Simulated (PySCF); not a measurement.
## How the method moves the bond dissociation enthalpies of malononitrile

Structure: `N#CCC#N` (C3H2N2). Coordinates in Å; atoms count from 1 in this order:
```
N    -2.1959    0.9756   -0.0144
C    -1.2191    0.3587   -0.0084
C     0.0002   -0.4471   -0.0002
C     1.2218    0.3552   -0.0220
N     2.2002    0.9693   -0.0390
H     0.0043   -1.0871    0.8980
H    -0.0056   -1.1198   -0.8742
```

All levels share the PBE0-D3(BJ)/def2-SVP structures and the PBE0-D3(BJ)/def2-SVP thermal terms; only the single-point energies (PySCF) change. Values are bond dissociation enthalpies (298 K, kJ/mol).

```jsonl
{"level": "HF/def2-TZVP", "C3–H": "249", "time": "5.7 s"}
{"level": "r2SCAN-D3(BJ)/def2-TZVP (grid 3)", "C3–H": "330", "time": "40 s"}
{"level": "BLYP-D3(BJ)/def2-TZVP", "C3–H": "332", "time": "23 s"}
{"level": "M06-L/def2-TZVP (grid 3)", "C3–H": "333", "time": "41 s"}
{"level": "PBE-D3(BJ)/def2-TZVP", "C3–H": "334", "time": "23 s"}
{"level": "PBE0-D3(BJ)/def2-SV(P)", "C3–H": "336", "time": "4.7 s"}
{"level": "OPBE/def2-TZVP", "C3–H": "337", "time": "24 s"}
{"level": "PBE0-D3(BJ)/6-31G", "C3–H": "340", "time": "3.4 s"}
{"level": "HSE06/def2-TZVP", "C3–H": "340", "time": "28 s"}
{"level": "PBE0-D3(BJ)/cc-pVDZ", "C3–H": "340", "time": "5.3 s"}
{"level": "TPSS-D3(BJ)/def2-TZVP (grid 3)", "C3–H": "341", "time": "41 s"}
{"level": "B97-2/def2-TZVP", "C3–H": "342", "time": "13 s"}
{"level": "PBE0-D3(BJ)/aug-cc-pVDZ", "C3–H": "342", "time": "10 s"}
{"level": "PBE0-D3(BJ)/def2-SVP", "C3–H": "343", "time": "5.1 s"}
{"level": "PBE0-D3(BJ)/def2-TZVP", "C3–H": "344", "time": "–"}
{"level": "PBE0-D3(BJ)/def2-TZVPD", "C3–H": "344", "time": "19 s"}
{"level": "PBE0-D3(BJ)/6-31G*", "C3–H": "344", "time": "4.9 s"}
{"level": "PBE0-D3(BJ)/cc-pVTZ", "C3–H": "344", "time": "15 s"}
{"level": "PBE0-D3(BJ)/def2-TZVPP", "C3–H": "344", "time": "15 s"}
{"level": "PBE0-D3(BJ)/ma-def2-SVP", "C3–H": "345", "time": "6.5 s"}
{"level": "PBE0-D3(BJ)/jun-cc-pV(T+d)Z", "C3–H": "345", "time": "23 s"}
{"level": "PBE0-D3(BJ)/6-31+G*", "C3–H": "345", "time": "6.2 s"}
{"level": "PBE0-D3(BJ)/def2-SVPD", "C3–H": "346", "time": "7.5 s"}
{"level": "PBE0-D3(BJ)/aug-pcseg-1", "C3–H": "348", "time": "8.9 s"}
{"level": "M06/def2-TZVP (grid 3)", "C3–H": "350", "time": "32 s"}
{"level": "CAM-B3LYP-D3(BJ)/def2-TZVP", "C3–H": "356", "time": "16 s"}
```

Times are wall times for all single points of a level on 1 thread of Arm Neoverse V1, a shared host; the dash marks the run that also made the structures. BLYP, HSE06, M06-L, OPBE, PBE, TPSS, r2SCAN ran on a slower path of this set-up, which computes the density-fitting integrals anew in every SCF cycle while the other levels store them. So the times needn't show the usual order of cost, and those levels read slower than they are.

Hartree-Fock leaves out electron correlation, so its bond energies come out too low, often by 100 kJ/mol or more.

The spread: 107 kJ/mol, from 249 to 356.

Caveats: radicals beside a multiple bond are drawn in one resonance form, and their spin spreads.
